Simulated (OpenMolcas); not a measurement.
## How basis sets differ on C3H4F2 (SMILES C/C(F)=C/F)

C3H4F2 has 9 atoms, charge 0, and is taken as a singlet. As SMILES, `C/C(F)=C/F`. The coordinates come from a PBE0-D4/def2-TZVP relaxation.

Quantity: the dipole moment, in D. The values are calculated.

```
               level          kind     program  value (D)  CPU time
HF/ANO-RCC-MB (DKH2)  Hartree–Fock  OpenMolcas       3.41     4.9 s
           HF/STO-3G  Hartree–Fock  OpenMolcas       1.87       2 s
            HF/3-21G  Hartree–Fock  OpenMolcas       3.40     2.6 s
         HF/def2-SVP  Hartree–Fock  OpenMolcas       3.27     8.5 s
```

The values span 1.87 to 3.41 D. Magnitudes only. Sets without polarisation functions give poor dipoles. Times are those of the runs behind each value, whatever else they computed, on shared processors of several kinds: orders of magnitude only.

Run times: 4 timed runs behind this (inputs of 9 atoms) took 2 to 8.7 s of wall time each, on one thread of Arm Neoverse V1 or Intel Xeon Platinum 8259CL (Skylake/Cascade Lake). Launch command of the longest: `pymolcas test.inp > test.log`. The hosts were shared with other jobs.
